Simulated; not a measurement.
**H₂OF−: geometry optimisation**

The task: find the minimum of H₂OF− nearest to the start.

Method: RKS PBE0-D4/def2-TZVPD; program: unnamed code.

**1. Where the work starts**

4 atoms, charge -1, spin multiplicity 1.

Atoms are counted from 1 here; the program's logs count them from 0.

Bond lengths: O1–H2 0.971 Å, O1–H4 1.090 Å. Angles: H2–O1–H4 101.6°.

Coordinates:

```xyz
4
FH2O
O    -0.1485   -0.2224   -0.8310
H     0.1151    0.6912   -1.0275
F     0.0861   -0.2192    1.6036
H    -0.0527   -0.2497    0.2549
```

**2. Relaxation**

File input.yaml:

```yaml
crystal:
  periodic: [false, false, false]
  atoms:
    - { symbol: O, position_ang: [-0.14848, -0.22239, -0.831008] }
    - { symbol: H, position_ang: [0.115095, 0.691156, -1.027519] }
    - { symbol: F, position_ang: [0.086122, -0.219162, 1.603645] }
    - { symbol: H, position_ang: [-0.052737, -0.249705, 0.254882] }
total_charge: -1
basis:
  gaussian: { orbitals: def2-TZVPD }
hamiltonian:
  xc: pbe0
  dispersion: d4
output:
  forces: true
relax:
  f_tol: 0.003
  max_steps: 120
```

On the command line:

```sh
dft run input.yaml --threads 1 --pin off --max-ram 2560MiB --backend cpu --events-out ev --progress --plain --runs-dir out
```

The log of the run:

```text
Warning: RAYON_NUM_THREADS=1 ignored (pool sized by the plan → 1); use --threads N
The last accepted step is kept in <dir> (removed where the run ends without a failure and the disk answers)
Engine: dft, aarch64-unknown-linux-gnu
Functional definition: PBE0
  parameter a = 0.25
  parameter kappa = 0.804
  parameter beta = 0.06672455060314922
  exchange = (1 - a)*pbe_x(kappa = kappa, mu = beta*pi^2/3) + a*exact_x
  correlation = pbe_c(beta = beta)
483 factors; their error is unknown
mean field evaluation 1: about -4794.4397 eV, gradient 2.4e1 eV
mean field evaluation 2: about -4793.0378 eV, gradient 3.9e1 eV
mean field evaluation 4: about -4795.2309 eV, gradient 1.1e0 eV
mean field evaluation 8: about -4795.2460 eV, gradient 1.8e-2 eV
mean field -4795.24601010 eV, -176.2220405368 hartree, gradient 3.2e-5 eV, S^2 0.000000; 0 other end points of the search recorded, 0 dependent functions left out
the calculation of the forces begins
reference -4795.24603850 eV, -176.2220415805 hartree; 10, 10 occupied and 88, 88 virtual orbitals, 483 factors
relax step   1: F+E_penalty+E_count = -4795.26386551 eV  Δ(F+E_penalty+E_count) = +0.000e0 eV  max|allowed force component| = 5.774e-1 eV/Å  Δτ_max = 0.0000 Å  (24 SCF iters, accepted)
these checks for a lower state are left out or cut short: starts, cluster_reference, orbital_swaps, neighbouring_geometries, increment
483 factors; their error is unknown
mean field evaluation 16: about -4795.2407 eV, gradient 1.9e-3 eV
mean field -4795.25404838 eV, -176.2223359381 hartree, gradient 1.3e-5 eV, S^2 0.000000; 0 other end points of the search recorded, 0 dependent functions left out
the calculation of the forces begins
reference -4795.25407670 eV, -176.2223369789 hartree; 10, 10 occupied and 88, 88 virtual orbitals, 483 factors
relax step   2: F+E_penalty+E_count = -4795.27192273 eV  Δ(F+E_penalty+E_count) = -8.057e-3 eV  max|allowed force component| = 1.677e-1 eV/Å  Δτ_max = 0.0123 Å  (30 SCF iters, accepted)
these checks for a lower state are left out or cut short: starts, cluster_reference, orbital_swaps, neighbouring_geometries, increment
483 factors; their error is unknown
mean field -4795.25497675 eV, -176.2223700551 hartree, gradient 1.4e-5 eV, S^2 0.000000; 0 other end points of the search recorded, 0 dependent functions left out
the calculation of the forces begins
reference -4795.25500504 eV, -176.2223710947 hartree; 10, 10 occupied and 88, 88 virtual orbitals, 483 factors
relax step   3: F+E_penalty+E_count = -4795.27285849 eV  Δ(F+E_penalty+E_count) = -9.358e-4 eV  max|allowed force component| = 2.630e-2 eV/Å  Δτ_max = 0.0050 Å  (30 SCF iters, accepted)
these checks for a lower state are left out or cut short: starts, cluster_reference, orbital_swaps, neighbouring_geometries, increment
483 factors; their error is unknown
mean field evaluation 32: about -4795.2550 eV, gradient 7.0e-5 eV
mean field -4795.25504838 eV, -176.2223726872 hartree, gradient 1.3e-5 eV, S^2 0.000000; 0 other end points of the search recorded, 0 dependent functions left out
the calculation of the forces begins
reference -4795.25507667 eV, -176.2223737270 hartree; 10, 10 occupied and 88, 88 virtual orbitals, 483 factors
relax step   4: F+E_penalty+E_count = -4795.27292620 eV  Δ(F+E_penalty+E_count) = -6.771e-5 eV  max|allowed force component| = 1.427e-2 eV/Å  Δτ_max = 0.0022 Å  (30 SCF iters, accepted)
these checks for a lower state are left out or cut short: starts, cluster_reference, orbital_swaps, neighbouring_geometries, increment
483 factors; their error is unknown
mean field -4795.25510228 eV, -176.2223746682 hartree, gradient 1.3e-5 eV, S^2 0.000000; 0 other end points of the search recorded, 0 dependent functions left out
the calculation of the forces begins
reference -4795.25513059 eV, -176.2223757086 hartree; 10, 10 occupied and 88, 88 virtual orbitals, 483 factors
relax step   5: F+E_penalty+E_count = -4795.27297260 eV  Δ(F+E_penalty+E_count) = -4.640e-5 eV  max|allowed force component| = 1.417e-2 eV/Å  Δτ_max = 0.0040 Å  (30 SCF iters, accepted)
these checks for a lower state are left out or cut short: starts, cluster_reference, orbital_swaps, neighbouring_geometries, increment
483 factors; their error is unknown
mean field -4795.25511248 eV, -176.2223750429 hartree, gradient 1.3e-5 eV, S^2 0.000000; 0 other end points of the search recorded, 0 dependent functions left out
the calculation of the forces begins
reference -4795.25514079 eV, -176.2223760833 hartree; 10, 10 occupied and 88, 88 virtual orbitals, 483 factors
relax step   6: F+E_penalty+E_count = -4795.27297976 eV  Δ(F+E_penalty+E_count) = -7.156e-6 eV  max|allowed force component| = 5.254e-3 eV/Å  Δτ_max = 0.0009 Å  (30 SCF iters, accepted)
these checks for a lower state are left out or cut short: starts, cluster_reference, orbital_swaps, neighbouring_geometries, increment
483 factors; their error is unknown
mean field -4795.25511457 eV, -176.2223751196 hartree, gradient 1.3e-5 eV, S^2 0.000000; 0 other end points of the search recorded, 0 dependent functions left out
the calculation of the forces begins
reference -4795.25514288 eV, -176.2223761600 hartree; 10, 10 occupied and 88, 88 virtual orbitals, 483 factors
relax step   7: F+E_penalty+E_count = -4795.27298133 eV  Δ(F+E_penalty+E_count) = -1.569e-6 eV  max|allowed force component| = 2.587e-3 eV/Å  Δτ_max = 0.0007 Å  (31 SCF iters, accepted)
483 factors; their error is unknown
mean field evaluation 64: about -4794.4358 eV, gradient 2.4e1 eV
mean field -4795.25511457 eV, -176.2223751196 hartree, gradient 1.3e-5 eV, S^2 0.000000; 1 other end points of the search recorded, 0 dependent functions left out
the calculation of the forces begins
reference -4795.25514288 eV, -176.2223761600 hartree; 10, 10 occupied and 88, 88 virtual orbitals, 483 factors
Total energy: -4795.27300964 eV, -176.2230327514 hartree
Atom 0 at    -0.145453    -0.216792    -0.817482 Å, force     0.000554     0.002388    -0.001919 eV/Å
Atom 1 at     0.112760     0.682762    -1.024805 Å, force    -0.000742    -0.002587     0.000605 eV/Å
Atom 2 at     0.084460    -0.220645     1.591114 Å, force    -0.000054    -0.000181     0.000023 eV/Å
Atom 3 at    -0.051768    -0.245426     0.251173 Å, force     0.000241     0.000380     0.001291 eV/Å
Dipole moment:     0.050748     0.284413    -0.387505 e Å
```

It took 9.9 s on 1 thread of Arm Neoverse V1, shared host; peak memory 0.12 GiB.

Step by step:

| step | energy from step 1 (eV) | largest force component (eV/Å) |
| --- | --- | --- |
| 1 | 0.0000 | 0.5774 |
| 2 | -0.0081 | 0.1677 |
| 3 | -0.0090 | 0.0263 |
| 4 | -0.0091 | 0.0143 |
| 5 | -0.0091 | 0.0142 |
| 6 | -0.0091 | 0.0053 |
| 7 | -0.0091 | 0.0026 |

Bonds that changed most:

| bond | before (Å) | after (Å) | change (Å) |
| --- | --- | --- | --- |
| O1–H4 | 1.090 | 1.073 | -0.017 |
| O1–H2 | 0.971 | 0.959 | -0.012 |

**3. Results**

```
             quantity      value
        energy gained  0.0091 eV
root mean square move    0.011 Å
```

Bond lengths: O1–H2 0.959 Å, O1–H4 1.073 Å. Angles: H2–O1–H4 102.5°. No frequencies were computed here.
